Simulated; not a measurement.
Relaxing Li₂Fe

Theory: DFT PBE, scalar-relativistic, plane waves, PAW. Cutoff 420 eV, Γ-centred k mesh, Gaussian smearing, collinear spin, first started from parallel moments.

The start puts Li₂Fe on the cubic Laves (C15) structure type (Fd-3m, No. 227), with Fe in place of Mg, Li in place of Cu, at a guessed volume.

```yaml
crystal:
  lattice:
    - [0.00000, 3.28437, 3.28437]
    - [3.28437, 0.00000, 3.28437]
    - [3.28437, 3.28437, 0.00000]
  atoms:
    - { symbol: Li, position: [0.62500, 0.62500, 0.62500] }
    - { symbol: Li, position: [0.12500, 0.62500, 0.62500] }
    - { symbol: Li, position: [0.62500, 0.62500, 0.12500] }
    - { symbol: Li, position: [0.62500, 0.12500, 0.62500] }
    - { symbol: Fe, position: [0.00000, 0.00000, 0.00000] }
    - { symbol: Fe, position: [0.25000, 0.25000, 0.25000] }
```

Steps on the 4×4×4 mesh (6 atoms). 4 of 4 steps are shown, and the free energy counts from the last. Trial steps that were taken back and renewals of the plane-wave basis can be among the rows.

| step | ΔF (meV/atom) | V (Å³/atom) | P (GPa) |
| --- | --- | --- | --- |
| 1 | 12.7 | 11.81 | 3.79 |
| 2 | 3.4 | 12.36 | 1.79 |
| 3 | 0.3 | 12.89 | 0.18 |
| 4 | 0.0 | 12.89 | 0.22 |

A final relaxation ran on a 10×10×10 mesh. The relaxed crystal, Fd-3m (No. 227):

Space group Fd-3m:1 (No. 227). a = 6.785 Å, b = 6.785 Å, c = 6.785 Å, α = 90.00°, β = 90.00°, γ = 90.00°
| atom | site | symmetry | x | y | z |
| --- | --- | --- | --- | --- | --- |
| Li | 16c | .-3m | 0.1250 | 0.1250 | 0.1250 |
| Fe | 8b | -43m | 0.0000 | 0.0000 | 0.5000 |

```json
{
  "Volume per atom": "13.02 Å³",
  "Density": "2.97 g/cm³",
  "Energy over the elements": "0.49 eV/atom",
  "Gap on the 10×10×10 mesh": "0 eV (a metal)",
  "Net moment per atom": "0.76 μB",
  "Largest site moment": "2.69 μB"
}
```

The zero of energy is the elements' standard structures at the same level; no fitted shifts are applied.

The final run used a 10×10×10 mesh on its 6-atom cell and 0.10 eV smearing. The k mesh leaves about 4 meV/atom of noise in metals.

Symmetry constrained the relaxation, so the result can be a saddle point.

Cost: 3 runs of about 1.8 core-minutes in all, on Arm Neoverse V1 (shared hosts).